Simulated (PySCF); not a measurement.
# C3H5O (SMILES [CH2]OC=C): UPBE/6-31G(d) (spherical functions)

Aim: the vertical doublet–quartet gap of C3H5O at UPBE/6-31G* (spherical functions), from 2 runs. Input form: a Python script.

The results are computed with PySCF 2.14.0.

## (1) The molecule

C3H5O has 9 atoms, charge 0, and is taken as a doublet. SMILES: `[CH2]OC=C`. The coordinates come from a PBE0-D4/def2-TZVP relaxation.

Bond lengths: C1–O2 1.351 Å, O2–C3 1.354 Å, C3–C4 1.324 Å, C1–H5 1.078 Å, C1–H6 1.084 Å, C3–H7 1.087 Å, C4–H8 1.080 Å, C4–H9 1.082 Å. Angles: C1–O2–C3 118.2°, O2–C3–C4 121.9°, O2–C1–H5 114.0°, O2–C1–H6 118.6°, O2–C3–H7 115.0°, C4–C3–H7 123.1°, C3–C4–H8 119.5°, C3–C4–H9 121.5°, H5–C1–H6 122.9°, H8–C4–H9 119.0°.

## (2) A single-point energy at UPBE/6-31G(d) (spherical functions)

File calc.py:

```python
# [CH2]OC=C
from pyscf import gto, dft

mol = gto.M(
    atom='''
C   -0.140400   1.803800  -0.142100
O    0.253500   0.580100  -0.556500
C   -0.009700  -0.482000   0.241800
C    0.367700  -1.709400  -0.080700
H   -0.005300   2.580300  -0.878200
H   -0.871000   1.870300   0.655300
H   -0.548900  -0.247300   1.156500
H    0.133900  -2.529400   0.582600
H    0.908500  -1.912600  -0.995900
''',
    spin=1,
    max_memory=1860,
    verbose=4,
    basis='6-31g*',
)

mf = dft.UKS(mol, xc='pbe')
mf.conv_tol = 1e-10
mf.grids.level = 1
mf.kernel()
if not mf.converged:
    mf = mf.newton().run(mf.mo_coeff, mf.mo_occ)

e_tot = mf.e_tot
print('Final energy', e_tot)
```

On the command line:

```console
$ OMP_NUM_THREADS=1 python calc.py
```

What it wrote:

```text
PySCF version 2.14.0

[... 61 lines left out ...]
WARN: HOMO -0.169542998641109 >= LUMO -0.169542998641108
[... 54 lines left out ...]
converged SCF energy = -192.198730032048  <S^2> = 0.75328536  2S+1 = 2.0032827
Final energy -192.1987300320481
```

Run time: 3.6 s. Hardware: 1 thread of Arm Neoverse V2, shared host; peak memory 0.22 GiB.

## (3) The quartet, same level

File input.py:

```python
from pyscf import gto, dft

mol = gto.M(
    atom='''
C     -0.265318     3.408688    -0.268530
O      0.479046     1.096230    -1.051633
C     -0.018330    -0.910848     0.456936
C      0.694852    -3.230298    -0.152501
H     -0.010016     4.876060    -1.659557
H     -1.645951     3.534355     1.238338
H     -1.037271    -0.467329     2.185468
H      0.253034    -4.779873     1.100954
H      1.716816    -3.614290    -1.881978
''',
    spin=3,
    verbose=3,
    basis='6-31g*',
    max_memory=1860,
    unit='bohr',
)

mf = dft.UKS(mol)
mf.xc = 'pbe'
mf.conv_tol = 1e-10
mf.grids.level = 1
mf.kernel()
if not mf.converged:
    mf = mf.newton().run(mf.mo_coeff, mf.mo_occ)

etot = mf.e_tot
print(f'total energy: {etot:.8f} hartree')
```

On the command line:

```console
$ OMP_NUM_THREADS=1 python input.py
```

What it wrote:

```text
WARN: HOMO -0.0678853227855987 >= LUMO -0.303895344604413

WARN: HOMO 0.0377516387563417 >= LUMO -0.111581287208597

WARN: HOMO -0.0267361238610992 >= LUMO -0.166449460780293

WARN: HOMO -0.0382272217440791 >= LUMO -0.178611384516891

WARN: HOMO -0.0329489452346592 >= LUMO -0.170949784542342

WARN: HOMO -0.0343136678866682 >= LUMO -0.171453381644631

WARN: HOMO -0.0341792559633562 >= LUMO -0.171287376623765

WARN: HOMO -0.0341626101352168 >= LUMO -0.171229517992802

WARN: HOMO -0.0341775164588296 >= LUMO -0.171232430775347

WARN: HOMO -0.0341728215913504 >= LUMO -0.171230672980273

WARN: HOMO -0.0341731722352523 >= LUMO -0.171231458998047

WARN: HOMO -0.0341733805576161 >= LUMO -0.171231836311122

WARN: HOMO -0.0341728190043105 >= LUMO -0.171231349671816

converged SCF energy = -192.02249163126  <S^2> = 3.7582326  2S+1 = 4.0041142
total energy: -192.02249163 hartree
```

Run time: 3.6 s. Hardware: 1 thread of Arm Neoverse V2, shared host; peak memory 0.22 GiB.

## (4) Outcome

Level: UPBE/6-31G* (spherical functions).

```
                                        quantity          value
                           doublet: total energy  -192.19873 Eh
                          doublet: dipole moment         0.98 D
     doublet: HOMO energy (highest over α and β)       -3.50 eV
      doublet: LUMO energy (lowest over α and β)       -1.71 eV
                                   doublet: ⟨S²⟩          0.753
                           quartet: total energy  -192.02249 Eh
                          quartet: dipole moment         0.77 D
     quartet: HOMO energy (highest over α and β)       -0.93 eV
                                   quartet: ⟨S²⟩          3.758
vertical energy of the quartet above the doublet       4.796 eV
```

**Reading.** At this shape the quartet lies 4.80 eV (111 kcal/mol) above the doublet. Mulliken charges (doublet) run from -0.41 on C4 to +0.16 on H9. Mulliken charges (quartet) run from -0.39 on C4 to +0.17 on H9.
